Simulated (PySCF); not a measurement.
Work out the structure from these simulated measurements.

Formula: C3H5NO.

- NMR, other nuclei: isotropic shieldings of nuclei other than C and H, by class: -186 (1 N), -381 (1 O) ppm [GIAO CAM-B3LYP/pcSseg-2]
- Dipole: 3.10 D [CAM-B3LYP/pcSseg-2]
- Rotational structure: rotational constants A, B, C: 35.741, 2.335, 2.222 GHz [PBE0-D3(BJ)/def2-SVP]
- Couplings: largest of the computed one-bond spin–spin couplings (means over like bonds): 13C–1H +186.3, 13C–1H +167.1, 13C–1H +141.1 (×3), 13C–13C +64.9, 17O–13C +34.1, 15N–13C -7.3, 15N–13C +3.0 Hz [B3LYP/pcJ-1, spin–dipole term left out for some pairs]
- 1H NMR: chemical shifts (computed TMS as zero) by class: 9.62 (1 H), 7.72 (1 H), 3.77 (3 H) ppm [GIAO CAM-B3LYP/pcSseg-2]
- 13C NMR: chemical shifts (computed TMS as zero) by class: 208.0 (1 C), 175.8 (1 C), 52.2 (1 C) ppm [GIAO CAM-B3LYP/pcSseg-2]

Electronic properties: PySCF, gas phase, density fitting. Levels stand in brackets. The structure is a single PBE0-D3(BJ)/def2-SVP conformer in the gas phase; no vibrational or solvent corrections. Each NMR value is the plain mean over a class of atoms that symmetry, rotation or inversion makes alike.

**Question.** What is the compound? Reason from the data.

**Answer.** Numbering: `[CH3:1]/[N:2]=[CH:3]/[CH:4]=[O:5]`. Its formula, C3H5NO, gives 2 degrees of unsaturation: 0 rings and 2 π bonds in the structure found. 3 carbons fall into 3 classes; from least to most shielded: aldehyde carbon [C4] (208.0 ppm), imine carbon [C3] (175.8 ppm), N-methyl carbon [C1] (52.2 ppm). Hydrogen classes from least to most shielded: 1 H on an aldehyde carbon, C4 (9.62 ppm), 1 H on an imine carbon, C3 (7.72 ppm), 3 H on an N-methyl carbon, C1 (3.77 ppm, a mean of values up to 0.8 ppm apart in this geometry). The other shieldings belong to: -186 ppm, imine nitrogen [N2]; -381 ppm, aldehyde oxygen [O5]. The couplings run between: +186.3 Hz, aldehyde carbon [C4] and its hydrogen; +167.1 Hz, imine carbon [C3] and its hydrogen; +141.1 Hz, N-methyl carbon [C1] and its hydrogen (with 2 like pairs); +64.9 Hz, imine carbon [C3] and aldehyde carbon [C4]; +34.1 Hz, aldehyde oxygen [O5] and aldehyde carbon [C4]; -7.3 Hz, imine nitrogen [N2] and imine carbon [C3]; +3.0 Hz, imine nitrogen [N2] and N-methyl carbon [C1]. The optimised geometry has point group Cs and is an asymmetric top. Structure: `C/N=C/C=O`. Computed isomers that give other values at the same levels: `[H]/N=C(/C)C=O` (rotational constant A: 10.310 GHz; this holds for the one conformer computed); `C/C=N\C=O` (rotational constant A: 11.266 GHz; this holds for the one conformer computed); `C[C@H](O)C#N` (rotational constant A: 8.672 GHz; this holds for the one conformer computed). The assignments are read from this structure; whether some other isomer fits the data as well wasn't checked.

The values belong to the conformer `[CH3:1]/[N:2]=[CH:3]/[CH:4]=[O:5]`: N2–C3–C4–O5 180°.

Wall time of the runs with 10 atoms in the input: B3LYP/pcJ-1 indirect spin-spin coupling, 14 s; PBE0-D3(BJ)/def2-SVP geometry optimisation (4 runs), 21 to 28 s each; CAM-B3LYP/pcSseg-2 NMR shielding, 26 s. They ran on one thread of Arm Neoverse V1 (where recorded). This isn't a like-for-like benchmark. Some hosts were shared with other jobs, which can slow a run.
